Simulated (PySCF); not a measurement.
# C3H3 (cyclopropenyl radical) at 6 levels

Wanted: a comparison of 6 runs (UHF/STO-3G, UB3LYP/6-31G*, UB3LYP/def2-SVPD, UBLYP/def2-SVPD, UCAM-B3LYP/def2-SVPD, UM06-2X/def2-SVPD) of C3H3 (cyclopropenyl radical). Input form: a Python script.

The calculation is run with PySCF 2.14.0.

4 further runs of the same task are left out: 4 set aside as unsound or not needed.

### 1 Starting point

C3H3: 6 atoms, total charge 0, spin state doublet. As SMILES, `[CH]1C=C1`. The C1–H4 distance was set to 1.962 Å, away from the relaxed value. At this shape a bond of the SMILES string is far longer than usual.

Bond lengths: C1–C2 1.451 Å, C1–C3 1.451 Å, C2–C3 1.307 Å, C2–H5 1.077 Å, C3–H6 1.077 Å. Angles: C1–C2–C3 63.2°, C2–C1–C3 53.5°, C1–C3–C2 63.2°, C1–C2–H5 148.3°, C3–C2–H5 148.5°, C1–C3–H6 148.3°, C2–C3–H6 148.5°.

### 2 A single-point energy at UHF/STO-3G (run 1)

Contents of input.py:

```python
from pyscf import gto, scf

mol = gto.Mole()
mol.atom = '''
C      0.258681    -1.436600    -0.342105
C      2.605834    -0.022801    -0.455564
C      1.821560    -0.698019     1.787012
H     -3.182696    -0.378947    -1.227264
H      4.015324     0.905035    -1.594313
H      2.128981    -0.719090     3.799287
'''
mol.unit = 'bohr'
mol.max_memory = 1860
mol.verbose = 4
mol.basis = 'sto-3g'
mol.spin = 1
mol.build()

hf = scf.UHF(mol)
hf.conv_tol = 1e-10
hf.kernel()
if not hf.converged:
    hf = hf.newton().run(hf.mo_coeff, hf.mo_occ)

energy = hf.e_tot
print('E(%s) = %.9f' % ('HF', energy))
```

Launch:

```
$ OMP_NUM_THREADS=1 python input.py
```

Standard output:

```text
PySCF version 2.14.0

[... 98 lines left out ...]
converged SCF energy = -113.643853783949  <S^2> = 0.91620842  2S+1 = 2.1598226
E(HF) = -113.643853784
```

Run time: 0.68 s. Hardware: 1 thread of Arm Neoverse V1, shared host; peak memory 0.094 GiB.

### 3 A single-point energy at UB3LYP/6-31G(d) (spherical functions) (run 2)

Contents of calc.py:

```python
from pyscf import gto, dft

molecule = gto.M(
    atom='''
C      0.136888    -0.760216    -0.181034
C      1.378948    -0.012066    -0.241074
C      0.963928    -0.369376     0.945646
H     -1.684210    -0.200530    -0.649440
H      2.124818     0.478924    -0.843674
H      1.126608    -0.380526     2.010496
''',
    spin=1,
    max_memory=1860,
    verbose=3,
    basis='6-31g*',
)

ks = dft.UKS(molecule)
ks.xc = 'b3lyp'
ks.conv_tol = 1e-10
ks.grids.level = 5
ks.kernel()
if not ks.converged:
    ks = ks.newton().run(ks.mo_coeff, ks.mo_occ)

etot = ks.e_tot
print('Final energy', etot)
```

Launch:

```
$ OMP_NUM_THREADS=1 python calc.py
```

Standard output:

```text
WARN: HOMO -0.169707844695015 >= LUMO -0.169707844695014

converged SCF energy = -115.861826871476  <S^2> = 0.79163247  2S+1 = 2.0412079
Final energy -115.86182687147559
```

Run time: 13 s. Hardware: 1 thread of Arm Neoverse V1, shared host; peak memory 0.28 GiB.

### 4 The energy at UB3LYP/def2-SVPD (run 3)

Contents of run.py:

```python
from pyscf import gto, dft

mol = gto.Mole()
mol.atom = '''
C      0.258681    -1.436600    -0.342105
C      2.605834    -0.022801    -0.455564
C      1.821560    -0.698019     1.787012
H     -3.182696    -0.378947    -1.227264
H      4.015324     0.905035    -1.594313
H      2.128981    -0.719090     3.799287
'''
mol.unit = 'bohr'
mol.spin = 1
mol.verbose = 3
mol.max_memory = 1860
mol.basis = 'def2-svpd'
mol.build()

ks = dft.UKS(mol, xc='b3lyp')
ks.grids.level = 5
ks.conv_tol = 1e-10
ks.kernel()
if not ks.converged:
    ks = ks.newton().run(ks.mo_coeff, ks.mo_occ)

e_final = ks.e_tot
print('Final energy', e_final)
```

Launch:

```
$ OMP_NUM_THREADS=1 python run.py
```

Standard output:

```text
WARN: HOMO -0.172930290875771 >= LUMO -0.172930290875773

converged SCF energy = -115.787978797001  <S^2> = 0.789982  2S+1 = 2.0395902
Final energy -115.7879787970007
```

Wall time 24 s (1 thread of Arm Neoverse V1, shared host); peak memory 0.42 GiB.

Runs 4 to 5 aren't shown in full; the table further down has their settings and results.

### 5 The energy at UM06-2X/def2-SVPD (run 6)

Contents of input.xyz:

```xyz
6

C      0.136888    -0.760216    -0.181034
C      1.378948    -0.012066    -0.241074
C      0.963928    -0.369376     0.945646
H     -1.684210    -0.200530    -0.649440
H      2.124818     0.478924    -0.843674
H      1.126608    -0.380526     2.010496
```

Contents of run.py:

```python
from pyscf import gto, dft

mol = gto.M(
    atom='input.xyz',
    max_memory=1860,
    spin=1,
    verbose=3,
    basis='def2-svpd',
)

myscf = dft.UKS(mol)
myscf.xc = 'm06-2x'
myscf.grids.level = 5
myscf.conv_tol = 1e-10
myscf.kernel()
if not myscf.converged:
    myscf = myscf.newton().run(myscf.mo_coeff, myscf.mo_occ)

energy = myscf.e_tot
print(f'total energy: {energy:.8f} hartree')
```

Launch:

```
$ OMP_NUM_THREADS=1 python run.py
```

Standard output:

```text
converged SCF energy = -115.725248727605  <S^2> = 0.78212651  2S+1 = 2.0318725
total energy: -115.72524873 hartree
```

It took 59 s on 1 thread of Arm Neoverse V1, shared host; peak memory 0.48 GiB.

### 6 The series

| run | level | integration grid | energy (Eh) | dipole moment (D) | HOMO energy (eV) | LUMO energy (eV) | wall time |
| --- | --- | --- | --- | --- | --- | --- | --- |
| 1 | UHF/STO-3G | – | -113.643854 | 2.44 | -7.52 | 7.91 | 0.68 s |
| 2 | UB3LYP/6-31G* (spherical functions) | 5 | -115.861827 | 3.46 | -5.25 | -1.43 | 13 s |
| 3 | UB3LYP/def2-SVPD | 5 | -115.787979 | 3.57 | -5.57 | -1.92 | 24 s |
| 4 | UBLYP/def2-SVPD | 5 | -115.738970 | 3.49 | -4.43 | -2.67 | 26 s |
| 5 | UCAM-B3LYP/def2-SVPD | 5 | -115.711925 | 3.62 | -7.11 | -0.43 | 33 s |
| 6 | UM06-2X/def2-SVPD | 5 | -115.725249 | 3.58 | -6.77 | -1.01 | 59 s |

### 7 Summary of results

| quantity | value |
| --- | --- |
| run 6: total energy | -115.72525 Eh |
| run 6: dipole moment | 3.58 D |
| run 6: HOMO energy (highest over α and β) | -6.77 eV |
| run 6: LUMO energy (lowest over α and β) | -1.01 eV |
| run 6: ⟨S²⟩ | 0.782 |

The dipole moment (its size) runs from 2.44 D (UHF/STO-3G) to 3.62 D (UCAM-B3LYP/def2-SVPD). The two ends differ in method and basis. Totals of different functionals can't be ranked against each other. In run 1 the basis is minimal, so the values are rough. Spin contamination of the reference: run 1 ⟨S²⟩ = 0.92. All runs together took 2.6 min, the longest 59 s.
